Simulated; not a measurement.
Solid ammonia, treated with PBEsol (plane waves, PAW).

Numerical settings: plane-wave cutoff 520 eV, 8×8×8 k mesh, Fermi–Dirac smearing 0.01 eV, scalar-relativistic PAW data made under PBE.

Cell (relaxed at this level):

```xyz
16
Lattice="4.9664 0.0000 0.0000 0.0000 4.9664 0.0000 0.0000 0.0000 4.9664" Properties=species:S:1:pos:R:3 pbc="T T T"
H      3.6131     2.9409     0.6963
H      1.1299     4.5088     4.2702
H      3.1795     3.8366     2.0256
H      0.4576     1.7870     1.3533
H      0.6963     3.6131     2.9409
H      4.2702     1.1299     4.5088
H      1.7870     1.3533     0.4576
H      2.0256     3.1795     3.8366
H      2.9409     0.6963     3.6131
H      4.5088     4.2702     1.1299
H      1.3533     0.4576     1.7870
H      3.8366     2.0256     3.1795
N      3.9877     3.4620     1.5044
N      1.5044     3.9877     3.4620
N      0.9788     0.9788     0.9788
N      3.4620     1.5044     3.9877
```

Problem. Predict the band gap.

Solution. 
* **band gap**: 4.38 eV (direct)

Note: the cell comes from a level without a dispersion term, which matters for the spacing of layers, chains or molecules.

The computed numbers hold no vibrational or temperature effects.

It cost around 3 core-minutes (rough) of CPU time.
